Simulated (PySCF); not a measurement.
# CF2 (SMILES F[C]F) at SVWN5/def2-TZVPP

Aim: the energy change on altering one bond length of CF2 at SVWN5/def2-TZVPP, from 2 runs. The job is set up through a Python script.

The results are computed with PySCF 2.14.0.

2 further runs of the same task are left out: 2 set aside as unsound or not needed.

## Step 1: Starting point

The species is CF2 (3 atoms), meant as a singlet with charge 0. As SMILES, `F[C]F`. The coordinates come from a PBE0-D4/def2-TZVP relaxation.

Bond lengths: F1–C2 1.296 Å, C2–F3 1.296 Å. Angles: F1–C2–F3 104.7°.

## Step 2: A single-point energy at SVWN5/def2-TZVPP

The input, mol.xyz:

```xyz
3
CF2
F      0.316310     0.971410     0.281600
C      0.382340    -0.318520     0.175150
F     -0.698640    -0.652890    -0.456750
```

The input, input.py:

```python
from pyscf import gto, dft

molecule = gto.M(
    atom='mol.xyz',
    verbose=4,
    max_memory=1860,
    charge=0,
    spin=0,
    basis='def2-tzvpp',
)

mf = dft.RKS(molecule, xc='svwn')
mf.grids.level = 5
mf.conv_tol = 1e-10
mf.kernel()
if not mf.converged:
    mf = mf.newton().run(mf.mo_coeff, mf.mo_occ)

energy = mf.e_tot
print('E(%s) = %.9f' % ('SVWN5', energy))
```

Started as:

```
$ OMP_NUM_THREADS=1 python input.py
```

What it wrote:

```text
PySCF version 2.14.0

[INPUT] num. atoms = 3
[INPUT] num. electrons = 24
[INPUT] charge = 0
[INPUT] spin (= nelec alpha-beta = 2S) = 0
[INPUT] symmetry False subgroup None
[INPUT] Mole.unit = angstrom
[INPUT] Symbol           X                Y                Z      unit          X                Y                Z       unit  Magmom
[INPUT]  1 F      0.316310000000   0.971410000000   0.281600000000 AA    0.597739270461   1.835698854664   0.532146876678 Bohr   0.0
[INPUT]  2 C      0.382340000000  -0.318520000000   0.175150000000 AA    0.722517886466  -0.601915565196   0.330985530718 Bohr   0.0
[INPUT]  3 F     -0.698640000000  -0.652890000000  -0.456750000000 AA   -1.320238259666  -1.233783289467  -0.863132407395 Bohr   0.0

nuclear repulsion = 64.9794249520572
number of shells = 33
number of NR pGTOs = 138
number of NR cGTOs = 93
basis = def2-tzvpp
ecp = {}

[... 55 lines left out ...]
converged SCF energy = -236.199509745979
E(SVWN5) = -236.199509746
```

It took 17 s on 1 thread of Intel Xeon at 2.50GHz (Skylake/Cascade Lake), shared host; peak memory 0.29 GiB.

## Step 3: The distorted shape

The input, run.py:

```python
from pyscf import gto, dft

mol = gto.Mole()
mol.atom = '''
F      1.619115     2.151633     1.129204
C      1.743894    -0.285982     0.928043
F     -1.320238    -1.233783    -0.863132
'''
mol.basis = 'def2-tzvpp'
mol.unit = 'bohr'
mol.verbose = 3
mol.charge = 0
mol.max_memory = 1860
mol.build()

calc0 = dft.RKS(mol)
calc0.xc = 'svwn'
calc0.conv_tol = 1e-10
calc0.grids.level = 5
calc0.kernel()
if not calc0.converged:
    calc0 = calc0.newton().run(calc0.mo_coeff, calc0.mo_occ)

e_final = calc0.e_tot
print('Final energy', e_final)
```

Started as:

```
$ OMP_NUM_THREADS=1 python run.py
```

What it wrote:

```text
converged SCF energy = -236.108323328194
Final energy -236.10832332819444
```

It took 16 s on 1 thread of Intel Xeon at 2.50GHz (Skylake/Cascade Lake), shared host; peak memory 0.29 GiB.

## Step 4: Results

Level: SVWN5/def2-TZVPP.

| quantity | value |
| --- | --- |
| first shape: total energy | -236.19951 Eh |
| first shape: dipole moment | 0.83 D |
| first shape: HOMO energy | -7.24 eV |
| first shape: LUMO energy | -3.81 eV |
| first shape: HOMO–LUMO gap | 3.43 eV |
| distorted shape: total energy | -236.10832 Eh |
| distorted shape: dipole moment | 3.21 D |
| distorted shape: HOMO energy | -8.20 eV |
| distorted shape: LUMO energy | -5.80 eV |
| distorted shape: HOMO–LUMO gap | 2.40 eV |
| energy change with the C2–F3 bond stretched from 1.296 to 1.944 Å | 2.481 eV |

What this shows: One bond (distorted shape) is far stretched, which a spin-restricted single reference describes badly; a broken-symmetry solution may lie lower. With the C2–F3 bond stretched from 1.296 to 1.944 Å the energy rises by 2.48 eV (57 kcal/mol). The first shape isn't relaxed at this level, so the change isn't measured from a minimum. A restricted reference can't describe the breaking bond well at this length.
